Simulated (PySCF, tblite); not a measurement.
# C3H8O: protonation, part 3 of 3

tblite 0.8.0 and PySCF 2.14.0. Atoms count from 0.

## Step 18: Single point (C₃H₉O+): M06-L/aug-pcseg-1 in benzonitrile

Geometry: PBE0-D3(BJ)/def2-SVP.

Job settings and geometry (Å):

```
{"job": {"kind": "sp", "xc": "M06-L", "basis": "aug-pcseg-1", "grid": 3, "solvent": "benzonitrile"}, "charge": 1, "multiplicity": 1}
C     -1.562404     0.015606     0.070587
C     -0.175395     0.106310    -0.561757
C      0.876081    -0.242017     0.450471
O      2.274786    -0.163128    -0.143108
H     -1.776251    -0.999043     0.437657
H     -1.673594     0.719164     0.908785
H     -2.325732     0.266314    -0.677700
H     -0.112062    -0.584295    -1.420278
H     -0.005950     1.128458    -0.941630
H      0.939144     0.447829     1.302245
H      0.832088    -1.274408     0.821315
H      2.531639     0.735599    -0.427957
H      2.423797    -0.783579    -0.883255
```

The log of the run:

```text
final grid: 144712 points
cycle   1  E = -194.7044924621  dE = -2.649e-03  |g| = 3.082e-02  |ddm| = 5.477e-01
cycle   2  E = -194.7045027923  dE = -1.033e-05  |g| = 3.253e-02  |ddm| = 2.075e-01
cycle   3  E = -194.7047557755  dE = -2.530e-04  |g| = 6.397e-03  |ddm| = 6.192e-02
cycle   4  E = -194.7047640929  dE = -8.317e-06  |g| = 1.857e-03  |ddm| = 1.219e-02
cycle   5  E = -194.7047645660  dE = -4.731e-07  |g| = 1.016e-03  |ddm| = 5.087e-03
cycle   6  E = -194.7047647897  dE = -2.237e-07  |g| = 9.018e-05  |ddm| = 2.096e-03
cycle   7  E = -194.7047647918  dE = -2.071e-09  |g| = 3.251e-05  |ddm| = 4.026e-04
converged SCF energy = -194.7047647918
```

Run time: 13 s. Hardware: 1 thread of Arm Neoverse V2, shared host; peak memory 0.62 GiB.

## Step 19: Protonation: M06-L/aug-pcseg-1

This step combines the energies above: geometries from PBE0-D3(BJ)/def2-SVP, zero-point and thermal terms from PBE0-D3(BJ)/def2-SVP.

Job settings and geometry (Å):

```
{"job": {"kind": "pa", "geom": {"xc": "PBE0", "basis": "def2-SVP", "d3": "d3bj", "grid": 1}, "hess": 1, "level": {"xc": "M06-L", "basis": "aug-pcseg-1", "grid": 3, "solvents": ["benzonitrile"]}}, "charge": 0, "multiplicity": 1}
C     -1.527663     0.003595     0.043450
C     -0.127105     0.087918    -0.540152
C      0.963426    -0.224110     0.472241
O      2.252331    -0.208735    -0.077791
H     -1.742513    -1.008695     0.421602
H     -1.656654     0.702858     0.885342
H     -2.294035     0.245480    -0.707397
H     -0.016443    -0.606730    -1.389488
H      0.046424     1.100992    -0.948416
H      0.875201     0.469254     1.335411
H      0.811890    -1.238764     0.876528
H      2.414724     0.674617    -0.424445
```

Output (the driver's rows laid out field by field):

```text
protonation site by site, M06-L/aug-pcseg-1 // PBE0-D3(BJ)/def2-SVP

row 1
  formula                 C3H9O
  charge                  1
  multiplicity            1
  smiles                  CCC[OH2+]
  kept                    yes
  pieces                  1
  point_group             Cs
  atom                    3
  element                 O
  electronic              805.13
  enthalpy                777.34
  free_energy             747.2
  solution                benzonitrile 1011.94
  share_gas               1.0
  share_solution          benzonitrile 1.0
```

Run time: 59 s. Hardware: 1 thread of Arm Neoverse V2, shared host; peak memory 0.62 GiB.

Energy given off on adding a proton (kJ/mol, gas phase, 298 K for the thermal columns):

| site | product | electronic | enthalpy | free energy |
| --- | --- | --- | --- | --- |
| O3 | CCC[OH2+] | 805.1 | 777.3 | 747.2 |

Free energies in a continuum (kJ/mol, same sign; the bare proton is left unsolvated, so these are no solution acidities or basicities): benzonitrile: O3 1011.9.

## Step 20: Single point (C3H8O): wB97X-D3(BJ)/6-31G*

Geometry: PBE0-D3(BJ)/def2-SVP.

The job, as its differences from that of step 19:

```diff
@@ -1,2 +1,2 @@
-{"job": {"kind": "pa", "geom": {"xc": "PBE0", "basis": "def2-SVP", "d3": "d3bj", "grid": 1}, "hess": 1, "level": {"xc": "M06-L", "basis": "aug-pcseg-1", "grid": 3, "solvents": ["benzonitrile"]}}, "charge": 0, "multiplicity": 1}
+{"job": {"kind": "sp", "xc": "wB97X", "basis": "6-31G*", "d3": "d3bj", "grid": 2}, "charge": 0, "multiplicity": 1}
 C     -1.527663     0.003595     0.043450
```

The log of the run:

```text
coarse grid: 9304 points
cycle   1  E = -194.4024695565  dE =  3.764e-01  |g| = 5.614e-01  |ddm| = 2.760e+00
cycle   2  E = -194.4159922995  dE = -1.352e-02  |g| = 5.321e-01  |ddm| = 7.572e-01
cycle   3  E = -194.4657985801  dE = -4.981e-02  |g| = 3.498e-02  |ddm| = 3.803e-01
cycle   4  E = -194.4660763424  dE = -2.778e-04  |g| = 1.215e-02  |ddm| = 3.549e-02
cycle   5  E = -194.4661141122  dE = -3.777e-05  |g| = 3.317e-03  |ddm| = 1.474e-02
cycle   6  E = -194.4661170829  dE = -2.971e-06  |g| = 3.706e-04  |ddm| = 3.369e-03
final grid: 87808 points
cycle   7  E = -194.4269841794  dE = -1.854e-05  |g| = 4.410e-03  |ddm| = 1.141e-02
cycle   8  E = -194.4269851658  dE = -9.864e-07  |g| = 4.278e-03  |ddm| = 6.441e-03
cycle   9  E = -194.4269886685  dE = -3.503e-06  |g| = 3.007e-04  |ddm| = 2.845e-03
cycle  10  E = -194.4269886894  dE = -2.089e-08  |g| = 1.370e-04  |ddm| = 3.564e-04
cycle  11  E = -194.4269886945  dE = -5.176e-09  |g| = 1.245e-05  |ddm| = 1.868e-04
converged SCF energy = -194.4269886945
```

It took 1.4 s on 1 thread of Arm Neoverse V2, shared host.

## Step 21: Single point (C3H9O+): wB97X-D3(BJ)/6-31G*

Geometry: PBE0-D3(BJ)/def2-SVP.

Job settings and geometry (Å):

```
{"job": {"kind": "sp", "xc": "wB97X", "basis": "6-31G*", "d3": "d3bj", "grid": 2}, "charge": 1, "multiplicity": 1}
C     -1.562404     0.015606     0.070587
C     -0.175395     0.106310    -0.561757
C      0.876081    -0.242017     0.450471
O      2.274786    -0.163128    -0.143108
H     -1.776251    -0.999043     0.437657
H     -1.673594     0.719164     0.908785
H     -2.325732     0.266314    -0.677700
H     -0.112062    -0.584295    -1.420278
H     -0.005950     1.128458    -0.941630
H      0.939144     0.447829     1.302245
H      0.832088    -1.274408     0.821315
H      2.531639     0.735599    -0.427957
H      2.423797    -0.783579    -0.883255
```

The log of the run:

```text
coarse grid: 9928 points
cycle   1  E = -194.7394220571  dE =  6.735e-01  |g| = 3.684e-01  |ddm| = 2.770e+00
cycle   2  E = -194.7716113475  dE = -3.219e-02  |g| = 1.925e-01  |ddm| = 5.812e-01
cycle   3  E = -194.7791766663  dE = -7.565e-03  |g| = 5.283e-02  |ddm| = 1.515e-01
cycle   4  E = -194.7797395680  dE = -5.629e-04  |g| = 1.628e-02  |ddm| = 4.655e-02
cycle   5  E = -194.7797875232  dE = -4.796e-05  |g| = 4.059e-03  |ddm| = 1.343e-02
cycle   6  E = -194.7797914459  dE = -3.923e-06  |g| = 6.212e-04  |ddm| = 4.080e-03
final grid: 93184 points
cycle   7  E = -194.7400119918  dE = -2.319e-05  |g| = 4.394e-03  |ddm| = 1.204e-02
cycle   8  E = -194.7400134647  dE = -1.473e-06  |g| = 4.037e-03  |ddm| = 5.732e-03
cycle   9  E = -194.7400166473  dE = -3.183e-06  |g| = 3.620e-04  |ddm| = 2.411e-03
cycle  10  E = -194.7400166762  dE = -2.890e-08  |g| = 1.523e-04  |ddm| = 3.696e-04
cycle  11  E = -194.7400166829  dE = -6.698e-09  |g| = 1.469e-05  |ddm| = 1.933e-04
converged SCF energy = -194.7400166829
```

Wall time 1.6 s (1 thread of Arm Neoverse V2, shared host).

## Step 22: Single point (C3H8O): wB97X-D3(BJ)/6-31G* in 1,4-dioxane

Geometry: PBE0-D3(BJ)/def2-SVP.

Job settings and geometry (Å):

```
{"job": {"kind": "sp", "xc": "wB97X", "basis": "6-31G*", "d3": "d3bj", "grid": 2, "solvent": "1,4-dioxane"}, "charge": 0, "multiplicity": 1}
C     -1.527663     0.003595     0.043450
C     -0.127105     0.087918    -0.540152
C      0.963426    -0.224110     0.472241
O      2.252331    -0.208735    -0.077791
H     -1.742513    -1.008695     0.421602
H     -1.656654     0.702858     0.885342
H     -2.294035     0.245480    -0.707397
H     -0.016443    -0.606730    -1.389488
H      0.046424     1.100992    -0.948416
H      0.875201     0.469254     1.335411
H      0.811890    -1.238764     0.876528
H      2.414724     0.674617    -0.424445
```

The log of the run:

```text
final grid: 87808 points
cycle   1  E = -194.4301059211  dE = -1.159e-04  |g| = 8.596e-03  |ddm| = 4.120e-02
cycle   2  E = -194.4301123533  dE = -6.432e-06  |g| = 7.080e-03  |ddm| = 1.098e-02
cycle   3  E = -194.4301215833  dE = -9.230e-06  |g| = 1.001e-03  |ddm| = 5.402e-03
cycle   4  E = -194.4301218800  dE = -2.968e-07  |g| = 2.389e-04  |ddm| = 1.565e-03
cycle   5  E = -194.4301219087  dE = -2.867e-08  |g| = 7.330e-05  |ddm| = 6.526e-04
cycle   6  E = -194.4301219106  dE = -1.864e-09  |g| = 1.540e-05  |ddm| = 1.139e-04
converged SCF energy = -194.4301219106
```

It took 1.7 s on 1 thread of Arm Neoverse V2, shared host; peak memory 0.56 GiB.

## Step 23: Single point (C3H9O+): wB97X-D3(BJ)/6-31G* in 1,4-dioxane

Geometry: PBE0-D3(BJ)/def2-SVP.

Job settings and geometry (Å):

```
{"job": {"kind": "sp", "xc": "wB97X", "basis": "6-31G*", "d3": "d3bj", "grid": 2, "solvent": "1,4-dioxane"}, "charge": 1, "multiplicity": 1}
C     -1.562404     0.015606     0.070587
C     -0.175395     0.106310    -0.561757
C      0.876081    -0.242017     0.450471
O      2.274786    -0.163128    -0.143108
H     -1.776251    -0.999043     0.437657
H     -1.673594     0.719164     0.908785
H     -2.325732     0.266314    -0.677700
H     -0.112062    -0.584295    -1.420278
H     -0.005950     1.128458    -0.941630
H      0.939144     0.447829     1.302245
H      0.832088    -1.274408     0.821315
H      2.531639     0.735599    -0.427957
H      2.423797    -0.783579    -0.883255
```

The log of the run:

```text
final grid: 93184 points
cycle   1  E = -194.8003570517  dE = -5.510e-04  |g| = 9.228e-03  |ddm| = 9.579e-02
cycle   2  E = -194.8003935719  dE = -3.652e-05  |g| = 4.272e-03  |ddm| = 2.034e-02
cycle   3  E = -194.8003990516  dE = -5.480e-06  |g| = 1.577e-03  |ddm| = 6.137e-03
cycle   4  E = -194.8004001161  dE = -1.064e-06  |g| = 3.956e-04  |ddm| = 3.492e-03
cycle   5  E = -194.8004001556  dE = -3.946e-08  |g| = 1.569e-04  |ddm| = 5.777e-04
cycle   6  E = -194.8004001611  dE = -5.484e-09  |g| = 2.200e-05  |ddm| = 1.450e-04
converged SCF energy = -194.8004001611
```

Run time: 1.9 s. Hardware: 1 thread of Arm Neoverse V2, shared host; peak memory 0.58 GiB.

## Step 24: Protonation: wB97X-D3(BJ)/6-31G*

This step combines the energies above: geometries from PBE0-D3(BJ)/def2-SVP, zero-point and thermal terms from PBE0-D3(BJ)/def2-SVP.

Job settings and geometry (Å):

```
{"job": {"kind": "pa", "geom": {"xc": "PBE0", "basis": "def2-SVP", "d3": "d3bj", "grid": 1}, "hess": 1, "level": {"xc": "wB97X", "basis": "6-31G*", "d3": "d3bj", "solvents": ["1,4-dioxane"]}}, "charge": 0, "multiplicity": 1}
C     -1.527663     0.003595     0.043450
C     -0.127105     0.087918    -0.540152
C      0.963426    -0.224110     0.472241
O      2.252331    -0.208735    -0.077791
H     -1.742513    -1.008695     0.421602
H     -1.656654     0.702858     0.885342
H     -2.294035     0.245480    -0.707397
H     -0.016443    -0.606730    -1.389488
H      0.046424     1.100992    -0.948416
H      0.875201     0.469254     1.335411
H      0.811890    -1.238764     0.876528
H      2.414724     0.674617    -0.424445
```

Output (the driver's rows laid out field by field):

```text
protonation site by site, wB97X-D3(BJ)/6-31G* // PBE0-D3(BJ)/def2-SVP

row 1
  formula                 C3H9O
  charge                  1
  multiplicity            1
  smiles                  CCC[OH2+]
  kept                    yes
  pieces                  1
  point_group             Cs
  atom                    3
  element                 O
  electronic              821.85
  enthalpy                794.06
  free_energy             763.92
  solution                1,4-dioxane 914.23
  share_gas               1.0
  share_solution          1,4-dioxane 1.0
```

It took 6.7 s on 1 thread of Arm Neoverse V2, shared host; peak memory 0.58 GiB.

Energy given off on adding a proton (kJ/mol, gas phase, 298 K for the thermal columns):

| site | product | electronic | enthalpy | free energy |
| --- | --- | --- | --- | --- |
| O3 | CCC[OH2+] | 821.9 | 794.1 | 763.9 |

Free energies in a continuum (kJ/mol, same sign; the bare proton is left unsolvated, so these are no solution acidities or basicities): 1,4-dioxane: O3 914.2.

## Step 25: Outcome

What follows sums up all 3 parts.

| quantity | value |
| --- | --- |
| strongest single infrared mode (GFN2-xTB) | 350 cm⁻¹, 153 km/mol |
| zero-point energy (GFN2-xTB) | 66.8 kcal/mol |
| point group | C1 |
| rotational constants (main isotopes) | 26.27, 3.79, 3.56 GHz |
| proton affinity (−ΔH), O3 (wB97X-D3(BJ)/def2-TZVP) | 791.3 kJ/mol |
| proton affinity (−ΔH), O3 (M06-L/aug-pcseg-1) | 777.3 kJ/mol |
| proton affinity (−ΔH), O3 (wB97X-D3(BJ)/6-31G*) | 794.1 kJ/mol |

**Reading.** All 30 modes are real, so the xTB geometry is a minimum. The strongest single mode, at 350 cm⁻¹, moves mainly H11. GFN2-xTB is a fitted tight-binding method: band positions and strengths are rough. Its intensities can rank the bands wrongly. Relaxing lowered the energy by 0.030 eV in 4 steps; the close pair that moved most is C0–H4, from 1.088 to 1.102 Å (PBE0/def2-SVP). The proton affinity (−ΔH) at O3 is 791.3 kJ/mol at wB97X-D3(BJ)/def2-TZVP; zero-point and thermal terms move it by -27.8 kJ/mol from the electronic value.
